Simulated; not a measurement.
The input, for the program:

```yaml
crystal:
  periodic: [false, false, false]
  atoms:
    - {symbol: Se, position_ang: [0.000000, 0.000000, 0.000000]}
    - {symbol: Se, position_ang: [0.000000, 0.000000, 2.520600]}
basis:
  gaussian: {orbitals: def2-SVP, fitting: {mean_field: def2-universal-jkfit}}
total_charge: -1
magnetization: {spin_polarized: true, initial_magnetization: 3}
correlation: {method: bccd_t, electrons: outside_noble_gas}
accuracy: high
scf: {lower_state_search: off}
```

```sh
$ dft run in.yaml --threads 1 --pin off --events-out ev --progress --plain --max-ram 2393MiB
```

Output:

```
these checks for a lower state are left out or cut short: stability, starts, cluster_reference, orbital_swaps, neighbouring_geometries, increment
532 factors; integrals over basis functions are off by at most 5.4e-3 eV
mean field evaluation 1: about -130588.8682 eV, gradient 7.7e0 eV
mean field evaluation 2: about -130589.2005 eV, gradient 3.7e0 eV
mean field evaluation 4: about -130589.2597 eV, gradient 2.1e-1 eV
mean field evaluation 8: about -130589.2602 eV, gradient 2.7e-3 eV
mean field evaluation 16: about -130589.2602 eV, gradient 2.5e-6 eV
mean field -130589.26018567 eV, -4799.0667952438 hartree, gradient 3.4e-8 eV, S^2 3.778642; 0 other end points of the search recorded, 0 dependent functions left out
28 core orbitals not correlated: weight in the atoms' cores, before any rotation towards them, 1.000 or more for the frozen orbitals, at most 0.000 for the correlated occupied ones
reference -130589.26018567 eV, -4799.0667952438 hartree; 8, 5 occupied and 28, 31 virtual orbitals, 532 factors
second order -6.17447019 eV of doubles, -0.00000000 eV of singles
cycle   1  -6.46963354 eV  change   -5.2e-1 eV  update   6.9e-2
cycle   2  -6.64987287 eV  change   -1.8e-1 eV  update   2.4e-2
cycle   3  -6.66177620 eV  change   -1.2e-2 eV  update   8.4e-3
cycle   4  -6.65852227 eV  change    3.3e-3 eV  update   3.1e-3
cycle   5  -6.65828825 eV  change    2.3e-4 eV  update   1.1e-3
cycle   6  -6.65860943 eV  change   -3.2e-4 eV  update   3.1e-4
cycle   7  -6.65880162 eV  change   -1.9e-4 eV  update   9.6e-5
cycle   8  -6.65881380 eV  change   -1.2e-5 eV  update   2.4e-5
cycle   9  -6.65880956 eV  change    4.2e-6 eV  update   7.9e-6
cycle  10  -6.65881018 eV  change   -6.2e-7 eV  update   2.1e-6
cycle  11  -6.65881008 eV  change    9.6e-8 eV  update   5.9e-7
cycle  12  -6.65881023 eV  change   -1.5e-7 eV  update   1.5e-7
cycle  13  -6.65881015 eV  change    7.8e-8 eV  update   4.8e-8
cycle  14  -6.65881016 eV  change   -7.2e-9 eV  update   1.9e-8
cycle  15  -6.65881028 eV  change   -1.2e-7 eV  update   1.1e-7
cycle  16  -6.65881031 eV  change   -2.9e-8 eV  update   5.6e-8
cycle  17  -6.65881032 eV  change   -1.6e-8 eV  update   1.6e-8
cycle  18  -6.65881033 eV  change   -1.8e-9 eV  update   3.5e-9
cycle  19  -6.65881033 eV  change   -2.5e-9 eV  update  9.8e-10
cycle  20  -6.65881033 eV  change  -7.8e-10 eV  update  2.1e-10
perturbative correction -0.32903535 eV, -0.0120918262 hartree
WARN: these amplitudes may be one of several solutions (largest doubles amplitude 0.17, level shift 0.85 eV)
Total energy: -130596.24803136 eV, -4799.3235938361 hartree
Checks for a lower state left out: stability, starts, cluster_reference, orbital_swaps, neighbouring_geometries, increment
```

Ran on 1 thread of INTEL XEON PLATINUM 8581C, shared host: 2.4 s wall, 0.2 GiB peak host memory.

Hardware used: one thread of Intel Xeon Platinum 8581C. The machine was shared with other jobs. The program was a development build.
